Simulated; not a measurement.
Results of PBE-D3(BJ) (PAW) for cubic perovskite KNbO3 (cubic high-temperature phase).

Numerical settings: plane-wave cutoff 520 eV, 8×8×8 k mesh, Fermi–Dirac smearing 0.01 eV, no spin polarisation, scalar-relativistic PAW data made under PBE.

The cell is scaled about its equilibrium volume:

| V (Å³/atom) | P (GPa) | direct gap at Γ (eV) | smallest gap on the k mesh (eV) |
|---|---|---|---|
| 12.067 | 12.98 | 2.314 | 1.688 |
| 12.324 | 8.17 | 2.283 | 1.647 |
| 12.581 | 3.86 | 2.250 | 1.605 |
| 12.837 | 0.00 | 2.215 | 1.564 |
| 13.094 | -3.46 | 2.178 | 1.524 |
| 13.351 | -6.55 | 2.140 | 1.484 |
| 13.608 | -9.33 | 2.101 | 1.445 |

The fundamental gap (1.56 eV at the equilibrium volume, with added k points) lies elsewhere than Γ–Γ.

Note: the relaxation could not lower the start's symmetry, so the cell can be a saddle point above a distorted one.

Spin–orbit coupling is not included.
